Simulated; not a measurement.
Program: an electronic-structure code.

input.yaml

```yaml
crystal:
  periodic: [false, false, false]
  atoms:
    - { symbol: B, position_ang: [-0.397957, 0.436576, -0.024659] }
    - { symbol: "N", position_ang: [0.226732, 0.819517, 1.165795] }
    - { symbol: C, position_ang: [0.058, -0.837937, -0.828922] }
    - { symbol: H, position_ang: [0.891905, -1.389215, -0.365623] }
    - { symbol: H, position_ang: [-1.308846, 1.129451, -0.415496] }
    - { symbol: H, position_ang: [0.997108, 0.30649, 1.575465] }
    - { symbol: H, position_ang: [-0.045733, 1.633087, 1.699073] }
    - { symbol: H, position_ang: [-0.784473, -1.53914, -0.953868] }
    - { symbol: H, position_ang: [0.363364, -0.558927, -1.851765] }
basis:
  gaussian: { orbitals: def2-SVPD }
hamiltonian:
  xc: b3lyp
  dispersion: d4
neb:
  order_check: false
  images: 0
  f_tol: 0.05
  max_iterations: 8
  max_displacement: 0.5
  optimiser: lbfgs
  final_atoms:
    - { symbol: B, position_ang: [-0.66612177, 0.06291667, -0.12714842] }
    - { symbol: "N", position_ang: [0.43263781, 0.40256299, 1.00642785] }
    - { symbol: C, position_ang: [-0.16602479, -0.58877924, -1.29378917] }
    - { symbol: H, position_ang: [0.24143078, -0.08267615, 1.88542869] }
    - { symbol: H, position_ang: [-1.75935118, 0.43202482, 0.2232295] }
    - { symbol: H, position_ang: [1.34903012, 0.10255806, 0.66727054] }
    - { symbol: H, position_ang: [0.47836815, 1.40201661, 1.2153857] }
    - { symbol: H, position_ang: [-0.79982532, -0.87687414, -2.1352687] }
    - { symbol: H, position_ang: [0.88995621, -0.85384762, -1.441536] }
  initial_path:
    images:
      - { positions_ang: [[-0.397957, 0.436576, -0.024659], [0.226732, 0.819517, 1.165795], [0.058, -0.837937, -0.828922], [0.891905, -1.389215, -0.365623], [-1.308846, 1.129451, -0.415496], [0.997108, 0.30649, 1.575465], [-0.045733, 1.633087, 1.699073], [-0.784473, -1.53914, -0.953868], [0.363364, -0.558927, -1.851765]] }
      - { positions_ang: [[-0.46734905, 0.45022144, -0.13375616], [0.32832061, 0.70648731, 1.12558332], [-0.00651669, -0.81509531, -0.86920317], [0.65113063, -1.14421098, -0.10659214], [-1.39670769, 1.12447065, -0.37017932], [1.12851524, 0.53621962, 1.35861614], [-0.00305186, 1.34489174, 1.76623632], [-0.77784838, -1.48853803, -1.16342786], [0.54360719, -0.71454443, -1.60727713]] }
      - { positions_ang: [[-0.53674109, 0.46386688, -0.24285331], [0.42990922, 0.59345761, 1.08537164], [-0.07103338, -0.79225361, -0.90948434], [0.41035626, -0.89920697, 0.15243871], [-1.48456938, 1.1194903, -0.32486263], [1.25992248, 0.76594924, 1.14176728], [0.03962927, 1.05669647, 1.83339964], [-0.77122376, -1.43793606, -1.37298773], [0.72385038, -0.87016186, -1.36278926]] }
      - { positions_ang: [[-0.60613314, 0.47751231, -0.35195047], [0.53149782, 0.48042792, 1.04515996], [-0.13555008, -0.76941192, -0.94976551], [0.1695819, -0.65420295, 0.41146957], [-1.57243106, 1.11450995, -0.27954595], [1.39132971, 0.99567885, 0.92491843], [0.08231041, 0.76850121, 1.90056296], [-0.76459914, -1.38733409, -1.58254759], [0.90409358, -1.02577929, -1.11830139]] }
      - { positions_ang: [[-0.62612935, 0.33931376, -0.27701645], [0.49854449, 0.45447294, 1.03224926], [-0.14570831, -0.70920102, -1.06444006], [0.19353152, -0.46369401, 0.90278928], [-1.63473777, 0.88701491, -0.11195413], [1.37722985, 0.69797192, 0.8390358], [0.21432965, 0.97967301, 1.67217054], [-0.7763412, -1.21718078, -1.76678796], [0.89938112, -0.96846873, -1.22604626]] }
      - { positions_ang: [[-0.64612556, 0.20111521, -0.20208244], [0.46559115, 0.42851796, 1.01933855], [-0.15586655, -0.64899013, -1.17911462], [0.21748115, -0.27318508, 1.39410898], [-1.69704448, 0.65951987, 0.05563768], [1.36312998, 0.40026499, 0.75315317], [0.3463489, 1.19084481, 1.44377812], [-0.78808326, -1.04702746, -1.95102833], [0.89466866, -0.91115818, -1.33379113]] }
      - { positions_ang: [[-0.66612177, 0.06291667, -0.12714842], [0.43263781, 0.40256299, 1.00642785], [-0.16602479, -0.58877924, -1.29378917], [0.24143078, -0.08267615, 1.88542869], [-1.75935118, 0.43202482, 0.2232295], [1.34903012, 0.10255806, 0.66727054], [0.47836815, 1.40201661, 1.2153857], [-0.79982532, -0.87687414, -2.1352687], [0.88995621, -0.85384762, -1.441536]] }
```

Run as:

```bash
$ dft run input.yaml --threads 2 --pin off --max-ram 3072MiB --backend cpu --events-out ev --progress --plain --runs-dir out
```

Does this input run?

The program refused the input.

```
Error: 2 input errors — fix all and re-run
  1. invalid value for `neb.images`: must be ≥ 1; got 0
  2. invalid value for `neb.initial_path`: its number of entries is 7 where neb.images is 0 — a listed band holds both endpoints and every movable image in path order, neb.images + 2 = 2 entries, and is never re-spaced: set neb.images to 5, or list 2 entries
```

Time and hardware: the B3LYP-D4/def2-SVPD path search behind this (9 atoms in its input) lasted 0.04 s of wall time on 2 threads of Intel Xeon Platinum 8488C (Sapphire Rapids). The host was shared with other jobs. The program was a development build.
